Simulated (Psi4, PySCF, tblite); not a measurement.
Interaction energy of CH4 ··· C2H4 (SMILES C and C=C). Monomers: optimised at B3LYP-D3(BJ) (def2-TZVP), held rigid. Orientation: a random orientation, not optimised. The monomers approach along the line of their centres of mass (distance R); nothing else relaxes.

Geometry at R = 4.40 Å (first 5 atoms: monomer A):
```
11

C      0.0000     0.0000     0.0000
H     -0.1138     0.8959    -0.6088
H      0.0493    -0.8748    -0.6470
H      0.9166     0.0718     0.5838
H     -0.8521    -0.0930     0.6720
C     -4.3475    -0.8841    -1.8880
C     -3.8975    -0.8643    -0.6424
H     -3.8276    -0.3736    -2.6897
H     -5.2544    -1.4115    -2.1579
H     -2.9906    -0.3369    -0.3725
H     -4.4173    -1.3748     0.1593
```

- RHF/LANL2DZ = restricted Hartree-Fock/LANL2DZ, no counterpoise correction run with PySCF
- RMP2/6-31G* = restricted MP2 (frozen core)/6-31G*, spherical d, no counterpoise correction in PySCF
- GFN2-xTB (tblite)
- SAPT0/jun-cc-pVDZ, frozen core (Psi4)

Interaction energies in kJ/mol; the last columns give the difference from SAPT0:

```
R / Å  RHF/LANL2DZ  RMP2/6-31G*  GFN2-xTB  SAPT0/jun-cc-pVDZ  RHF/LANL2DZ − SAPT0/jun-cc-pVDZ  RMP2/6-31G* − SAPT0/jun-cc-pVDZ  GFN2-xTB − SAPT0/jun-cc-pVDZ
-----  -----------  -----------  --------  -----------------  -------------------------------  -------------------------------  ----------------------------
3.77         17.62        11.17      9.46               9.77                             7.85                             1.40                         -0.32
4.03          7.06         2.81      1.72               2.71                             4.35                             0.10                         -0.99
4.21          3.62         0.42     -0.35               0.64                             2.98                            -0.22                         -0.99
4.40          1.72        -0.67     -1.21              -0.35                             2.07                            -0.32                         -0.86
4.61          0.69        -1.05     -1.43              -0.73                             1.42                            -0.32                         -0.70
4.83          0.20        -1.06     -1.33              -0.78                             0.98                            -0.28                         -0.55
5.10         -0.03        -0.87     -1.09              -0.67                             0.64                            -0.20                         -0.42
5.44         -0.09        -0.59     -0.78              -0.48                             0.40                            -0.10                         -0.30
5.92         -0.06        -0.30     -0.47              -0.29                             0.23                            -0.01                         -0.18
6.59         -0.02        -0.12     -0.24              -0.15                             0.13                             0.03                         -0.10
7.62         -0.01        -0.04     -0.10              -0.06                             0.05                             0.01                         -0.04
8.88          0.00        -0.02     -0.04              -0.02                             0.02                             0.01                         -0.02
```

RHF/LANL2DZ is furthest from SAPT0/jun-cc-pVDZ at 3.77 (7.85 kJ/mol, above); its mean absolute difference over the points is 1.76 kJ/mol.

RMP2/6-31G* is furthest from SAPT0/jun-cc-pVDZ at 3.77 (1.40 kJ/mol, above); its mean absolute difference over the points is 0.25 kJ/mol.

GFN2-xTB is furthest from SAPT0/jun-cc-pVDZ at 4.03 (-0.99 kJ/mol, below); its mean absolute difference over the points is 0.46 kJ/mol.
